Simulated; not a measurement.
BiOI (P4/nmm, No. 129)

Method: HSE06+SOC (plane waves, PAW).

Run with plane-wave cutoff 460 eV, 6×6×4 k mesh (along the axes of the cell as run), Fermi–Dirac smearing 0.01 eV, PAW data made under PBE.

Cell (measured lattice):

```cif
data_Bi2I2O2
_chemical_formula_sum 'Bi2 O2 I2'
_space_group_name_H-M_alt 'P 1'
_space_group_IT_number 1
_cell_length_a 3.99399
_cell_length_b 3.99399
_cell_length_c 9.15486
_cell_angle_alpha 90.000
_cell_angle_beta 90.000
_cell_angle_gamma 90.000
loop_
_space_group_symop_operation_xyz
  'x, y, z'
loop_
_atom_site_label
_atom_site_type_symbol
_atom_site_fract_x
_atom_site_fract_y
_atom_site_fract_z
_atom_site_occupancy
Bi1 Bi 0.50000 0.00000 0.13358 1
Bi2 Bi 0.00000 0.50000 0.86642 1
O1 O 0.50000 0.50000 0.00000 1
O2 O 0.00000 0.00000 0.00000 1
I1 I 0.50000 0.00000 0.66586 1
I2 I 0.00000 0.50000 0.33414 1
```

```
Item                                                      Value
-------------------------------------------  ------------------
band gap                                     1.89 eV (indirect)
smallest direct gap on the k points sampled             1.95 eV
direct gap at Γ                                         2.26 eV
```

Note: cell and atoms aren't relaxed at this level (largest force component 0.15 eV/Å, pressure 0.2 GPa).

Static lattice: no zero-point or thermal effects.

Cost on a shared machine: very roughly 80 core-minutes.

The program is a code for electronic structure.
